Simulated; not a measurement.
Program: an electronic-structure code.

Input file:

```yaml
crystal:
  periodic: [false, false, false]
  atoms:
    - { symbol: "N", position_ang: [-0.864669, 0.73797, -0.754189] }
    - { symbol: Si, position_ang: [0.479119, 0.074827, 0.109129] }
    - { symbol: O, position_ang: [0.158187, -1.474056, 0.700883] }
    - { symbol: H, position_ang: [-1.020112, 0.439116, -1.719852] }
    - { symbol: H, position_ang: [-1.759369, 0.86911, -0.275277] }
    - { symbol: H, position_ang: [0.806088, 0.970285, 1.277718] }
    - { symbol: H, position_ang: [1.615084, 0.05564, -0.877262] }
    - { symbol: H, position_ang: [0.677873, -1.73009, 1.483049] }
basis:
  gaussian: { orbitals: def2-SVP }
hamiltonian:
  xc: pbe
neb:
  order_check: false
  images: 7
  f_tol: 0.2
  max_iterations: 8
  initial_path: idpp
  final_atoms:
    - { symbol: "N", position_ang: [-0.86726255, 0.73646813, -0.74945337] }
    - { symbol: Si, position_ang: [0.48067084, 0.07315434, 0.10714561] }
    - { symbol: O, position_ang: [0.1736676, -1.48256341, 0.68826891] }
    - { symbol: H, position_ang: [-1.76682076, 0.85031766, -0.2754733] }
    - { symbol: H, position_ang: [-1.01084762, 0.45865638, -1.7231506] }
    - { symbol: H, position_ang: [0.80553513, 0.95709392, 1.28527124] }
    - { symbol: H, position_ang: [1.61323257, 0.07038206, -0.88298441] }
    - { symbol: H, position_ang: [0.66402578, -1.72070707, 1.49457491] }
  relax_end_points: true
```

Launched with:

```bash
$ dft run input.yaml --threads 1 --pin off --max-ram 2048MiB --backend cpu --events-out ev --progress --plain --runs-dir out
```

What happens when this is run?

The program refused the input.

```
Error: invalid value for `basis.gaussian`: such a run doesn't read neb.relax_end_points; remove what it names
```

Run time: the PBE/def2-SVP path search behind this (8 atoms in its input) lasted 0.03 s of wall time on one thread of Arm Neoverse V1. The host was shared, and the program was a development build.
